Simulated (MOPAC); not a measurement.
# CH5BS (SMILES BSC) at MNDOD, part 2 of 2

MOPAC 23.2.5.

## (3) The doublet cation: the energy at MNDOD

calc.mop

```
MNDOD CHARGE=1 DISP 1SCF DOUBLET UHF AUX(PRECISION=9) THREADS=1
CH5BS energy

B -0.847814 1 1.006475 1 -0.938336 1
S 0.626362 1 0.811059 1 -0.164035 1
C 0.783798 1 -0.744845 1 0.729046 1
H -1.708020 1 0.223284 1 -0.916223 1
H -1.028432 1 1.987408 1 -1.538620 1
H 0.986472 1 -0.533977 1 1.801883 1
H 1.641537 1 -1.320619 1 0.317625 1
H -0.126530 1 -1.376773 1 0.662162 1
```

Command:

```sh
$ mopac calc.mop
```

calc.out:

```text
MOPAC v23.2.5
MNDOD CALCULATION RESULTS

 *  MNDOD      - The MNDOD Hamiltonian to be used
 *  DOUBLET    - SPIN STATE DEFINED AS A DOUBLET
 *  UHF        - UNRESTRICTED HARTREE-FOCK CALCULATION
 *
 *
 *
 *                 CHARGE ON SYSTEM = +1
 *
 *
 *
 *  1SCF       - DO 1 SCF AND THEN STOP
 *  THREADS=1  - MULTI-THREADING NOT USED
 *  AUX        - OUTPUT AUXILIARY INFORMATION
 *  DISP       - PRINT DISPERSION AND HYDROGEN BOND ENERGIES
MNDOD CHARGE=1 DISP 1SCF DOUBLET UHF AUX(PRECISION=9) THREADS=1
 CH5BS energy

   ATOM   CHEMICAL          X               Y               Z
  NUMBER   SYMBOL      (ANGSTROMS)     (ANGSTROMS)     (ANGSTROMS)

     1       B         -0.84781400  *   1.00647500  *  -0.93833600  *
     2       S          0.62636200  *   0.81105900  *  -0.16403500  *
     3       C          0.78379800  *  -0.74484500  *   0.72904600  *
     4       H         -1.70802000  *   0.22328400  *  -0.91622300  *
     5       H         -1.02843200  *   1.98740800  *  -1.53862000  *
     6       H          0.98647200  *  -0.53397700  *   1.80188300  *
     7       H          1.64153700  *  -1.32061900  *   0.31762500  *
     8       H         -0.12653000  *  -1.37677300  *   0.66216200  *

          CARTESIAN COORDINATES

    NO.       ATOM           X           Y           Z

     1         B         -0.8478      1.0065     -0.9383
     2         S          0.6264      0.8111     -0.1640
     3         C          0.7838     -0.7448      0.7290
     4         H         -1.7080      0.2233     -0.9162
     5         H         -1.0284      1.9874     -1.5386
     6         H          0.9865     -0.5340      1.8019
     7         H          1.6415     -1.3206      0.3176
     8         H         -0.1265     -1.3768      0.6622

           Empirical Formula: C H5 B S  =     8 atoms

      MOLECULAR POINT GROUP   :   Cs

 DOUBLET STATE CALCULATION

          UHF CALCULATION, NO. OF ALPHA ELECTRONS =    9
                           NO. OF BETA  ELECTRONS =    8

 -------------------------------------------------------------------------------
 MNDOD CHARGE=1 DISP 1SCF DOUBLET UHF AUX(PRECISION=9) THREADS=1
 CH5BS energy

     1SCF WAS SPECIFIED, SO BFGS WAS NOT USED
     SCF FIELD WAS ACHIEVED

                              MNDOD CALCULATION

          FINAL HEAT OF FORMATION =        200.80180 KCAL/MOL =     840.15472 KJ/MOL

          TOTAL ENERGY            =     -10349.54245 KCAL/MOL = ELECTRONIC ENERGY + CORE-CORE REPULSION
          ENERGY OF ATOMS         =      10550.34425 KCAL/MOL
                              SUM =        200.80180 KCAL/MOL
          DISPERSION ENERGY       =          0.00000 KCAL/MOL
                              SUM =        200.80180 KCAL/MOL = FINAL HEAT OF FORMATION

          TOTAL ENERGY            =       -448.78984 EV
          ELECTRONIC ENERGY       =      -1255.65164 EV
          CORE-CORE REPULSION     =        806.86180 EV
          COSMO AREA              =        101.56 SQUARE ANGSTROMS
          COSMO VOLUME            =         86.03 CUBIC ANGSTROMS

          IONIZATION POTENTIAL    =         16.262385 EV
          ALPHA SOMO LUMO (EV)    =        -17.088 -5.060
          BETA  SOMO LUMO (EV)    =        -16.262 -9.417
          NO. OF ALPHA ELECTRONS  =          9
          NO. OF BETA  ELECTRONS  =          8
          MOLECULAR WEIGHT        =         59.9205         POINT GROUP:  Cs

          MOLECULAR DIMENSIONS (Angstroms)

            Atom       Atom       Distance
            H     6    H     5     4.64502
            H     4    H     7     2.24135
            S     2    H     8     1.55355

          SCF CALCULATIONS        =          1

          WALL-CLOCK TIME         =      0.008 SECONDS
          COMPUTATION TIME        =      0.008 SECONDS

   ATOM   CHEMICAL          X               Y               Z
  NUMBER   SYMBOL      (ANGSTROMS)     (ANGSTROMS)     (ANGSTROMS)

     1       B         -0.84781400  *   1.00647500  *  -0.93833600  *
     2       S          0.62636200  *   0.81105900  *  -0.16403500  *
     3       C          0.78379800  *  -0.74484500  *   0.72904600  *
     4       H         -1.70802000  *   0.22328400  *  -0.91622300  *
     5       H         -1.02843200  *   1.98740800  *  -1.53862000  *
     6       H          0.98647200  *  -0.53397700  *   1.80188300  *
     7       H          1.64153700  *  -1.32061900  *   0.31762500  *
     8       H         -0.12653000  *  -1.37677300  *   0.66216200  *

                             CARTESIAN COORDINATES

   1    B       -0.847814000     1.006475000    -0.938336000
   2    S        0.626362000     0.811059000    -0.164035000
   3    C        0.783798000    -0.744845000     0.729046000
   4    H       -1.708020000     0.223284000    -0.916223000
   5    H       -1.028432000     1.987408000    -1.538620000
   6    H        0.986472000    -0.533977000     1.801883000
   7    H        1.641537000    -1.320619000     0.317625000
   8    H       -0.126530000    -1.376773000     0.662162000

           Empirical Formula: C H5 B S  =     8 atoms

      MOLECULAR POINT GROUP   :   Cs

          ALPHA EIGENVALUES
 -37.84711 -30.59301 -24.17807 -21.16293 -20.90470 -20.56911 -19.07700 -18.15355
 -17.08771  -5.06038  -4.82302  -4.16968  -1.98272  -1.96958  -0.43616  -0.14734
   0.32760  12.51422  12.55000  13.17685  13.20268  13.76825

           BETA EIGENVALUES
 -37.64751 -30.23185 -22.72600 -20.58131 -20.47806 -20.42903 -18.63109 -16.26238
  -9.41676  -4.98467  -4.42832  -3.55840  -1.95242  -1.90366  -0.40823   0.00921
   0.46230  13.40622  13.56210  13.76963  13.94849  14.50779

              NET ATOMIC CHARGES AND DIPOLE CONTRIBUTIONS

  ATOM NO.   TYPE          CHARGE      No. of ELECS.   s-Pop       p-Pop       d-Pop
    1          B          -0.273356        3.2734     1.29063     1.98272
    2          S           0.981147        5.0189     1.39752     3.53948     0.08185
    3          C          -0.195544        4.1955     1.27150     2.92404
    4          H           0.111126        0.8889     0.88887
    5          H           0.062468        0.9375     0.93753
    6          H           0.093625        0.9064     0.90637
    7          H           0.093747        0.9063     0.90625
    8          H           0.126787        0.8732     0.87321
 DIPOLE           X         Y         Z       TOTAL
 POINT-CHG.     1.603     0.086     0.686     1.746
 HYBRID         0.192     0.113     0.037     0.226
 SUM            1.795     0.199     0.723     1.946

          ATOMIC ORBITAL ELECTRON POPULATIONS

     Atom    s        px        py        pz      x^2-y^2     xz        z^2       yz        xy
    1  B   1.29063   0.71934   0.79214   0.47124
    2  S   1.39752   1.03066   1.03875   1.47007   0.02087   0.00925   0.01027   0.02152   0.01995
    3  C   1.27150   1.03501   0.89758   0.99146
    4  H   0.88887
    5  H   0.93753
    6  H   0.90637
    7  H   0.90625
    8  H   0.87321

                    (SZ)    =    0.500000
                    (S**2)  =    0.764895

          ATOMIC ORBITAL SPIN POPULATIONS

    Atom   Total    s     px     py     pz   x^2-y^2  xz     z^2    yz     xy
         Atomic
    1  B -0.0744 -0.009  0.004 -0.019 -0.050
    2  S  0.9395  0.268  0.350  0.264  0.058 -0.001 -0.001 -0.001  0.001  0.001
    3  C  0.0268  0.002 -0.003  0.026  0.002
    4  H  0.0757  0.076
    5  H  0.0096  0.010
    6  H -0.0025 -0.003
    7  H -0.0026 -0.003
    8  H  0.0280  0.028

 *                    *
 * JOB ENDED NORMALLY *
 *                    *

 TOTAL JOB TIME:             0.02 SECONDS

 == MOPAC DONE ==
```

It took 0.02 s on 1 thread of Arm Neoverse V2, shared host.

## (4) Outcome

What follows sums up all 2 parts.

At MNDOD:

```
                                          quantity                  value
                   run 2, MNDOD: heat of formation         -24.2 kcal/mol
          run 2, MNDOD: lowest harmonic wavenumber  111i cm⁻¹ (imaginary)
         run 2, MNDOD: highest harmonic wavenumber              3325 cm⁻¹
                      doublet cation: total energy           -16.49272 Eh
        doublet cation: HOMO energy (over α and β)              -16.26 eV
        doublet cation: LUMO energy (over α and β)               -9.42 eV
                 doublet cation: heat of formation         200.8 kcal/mol
                              doublet cation: ⟨S²⟩                  0.765
vertical ionisation energy (to the doublet cation)               9.756 eV
```

The vertical ionisation energy comes to 9.76 eV (225 kcal/mol). 1 mode is imaginary (lowest 111i cm⁻¹): a first-order saddle point.
